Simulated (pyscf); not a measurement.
PySCF, gas phase, ωB97X-D3(BJ)/def2-SVP geometries. Correlated levels are frozen-core, on RHF or UHF. ΔMP2 is the change of the MP2 total energy from the triple- to the quadruple-zeta basis.

Q: For the elementary gas-phase step H₃Si–O–SiH₃ + H• -> SiH₃• + HO–SiH₃ (doublet surface; O–Si broken, H–O formed), what barrier and reaction energy does CCSD(T)/def2-TZVPP + ΔMP2(QZVPP) give, measured from the separated reactants?

A: ΔE‡ = 1.11 eV, ΔE = +0.29 eV. Zero-point energy shifts the barrier by +0.02 eV. It is a substitution at O, with an imaginary mode of 1900i cm⁻¹. On the product side the descent ends in an adduct with a Si–Si, O–Si contact, 0.54 eV over the separated species and 0.25 eV under the saddle at ωB97X-D3(BJ)/def2-TZVP. What is counted as broken (O–Si) persists as a longer contact in the product adduct; parting that adduct is a step of its own. At ωB97X-D3(BJ) the barrier from the zero used here is 1.25 eV. The same reactants have a lower exit, to •H₂Si–O–SiH₃ + H₂ (barrier +0.22 eV at ωB97M-D3(BJ), against +1.10 eV here). One saddle was located; it need not be the lowest between these sides. The angle at the attacked O is 121°. The CCSD(T) − MP2 part came from the unnamed code, without density fitting, on the same reference.
